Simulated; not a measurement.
C4H6F2 (`FC1(F)CCC1`), 12 atoms. The species carries charge 0 and has multiplicity 1. All runs use 4 threads of a server CPU on a shared host. Correlated methods freeze the cores.

(1) Give the basis size and wall time and peak host memory of each of these runs. RKS ωB97M-V/def2-QZVPP energy; RKS SPW92/def2-TZVPP energy; RKS PBE0-D4/def2-TZVP frequencies; RKS BHLYP-D4/def2-TZVPP energy; RHF-CCSD(T)/def2-SVP energy; RKS ωB97M-V/def2-SVP energy; RKS B2PLYP (frozen core)/def2-TZVPP energy; RHF-CCSD(T)/def2-TZVPP energy; RKS PBE0-D4/def2-TZVP relaxation (4 steps); direct RPA on PBE orbitals/def2-TZVPP energy; RKS PBE0-D4/def2-SVP energy; RKS ωB97X-V/def2-TZVPP energy. (An estimate is asked.)

Results:

(1) The program gave: Other jobs shared the machine, so times are rough.

```json
{"level": "RKS PBE0-D4/def2-SVP", "job": "energy", "functions": "114", "wall time": "1.1 s", "peak host memory (GiB)": "0.25"}
{"level": "RKS SPW92/def2-TZVPP", "job": "energy", "functions": "270", "wall time": "1.2 s", "peak host memory (GiB)": "0.34"}
{"level": "RKS BHLYP-D4/def2-TZVPP", "job": "energy", "functions": "270", "wall time": "2.7 s", "peak host memory (GiB)": "0.69"}
{"level": "RKS ωB97M-V/def2-SVP", "job": "energy", "functions": "114", "wall time": "3.7 s", "peak host memory (GiB)": "0.34"}
{"level": "RKS B2PLYP (frozen core)/def2-TZVPP", "job": "energy", "functions": "270", "wall time": "5.5 s", "peak host memory (GiB)": "0.81"}
{"level": "direct RPA on PBE orbitals/def2-TZVPP", "job": "energy", "functions": "270", "wall time": "6 s", "peak host memory (GiB)": "0.77"}
{"level": "RKS ωB97X-V/def2-TZVPP", "job": "energy", "functions": "270", "wall time": "7 s", "peak host memory (GiB)": "0.81"}
{"level": "RHF-CCSD(T)/def2-SVP", "job": "energy", "functions": "114", "wall time": "8.5 s", "peak host memory (GiB)": "0.69"}
{"level": "RKS PBE0-D4/def2-TZVP", "job": "relaxation (4 steps)", "functions": "222", "wall time": "15 s", "peak host memory (GiB)": "0.59"}
{"level": "RKS ωB97M-V/def2-QZVPP", "job": "energy", "functions": "522", "wall time": "17 s", "peak host memory (GiB)": "2.3"}
{"level": "RKS PBE0-D4/def2-TZVP", "job": "frequencies", "functions": "222", "wall time": "2.9 min", "peak host memory (GiB)": "0.61"}
{"level": "RHF-CCSD(T)/def2-TZVPP", "job": "energy", "functions": "270", "wall time": "4.5 min", "peak host memory (GiB)": "7.9"}
```
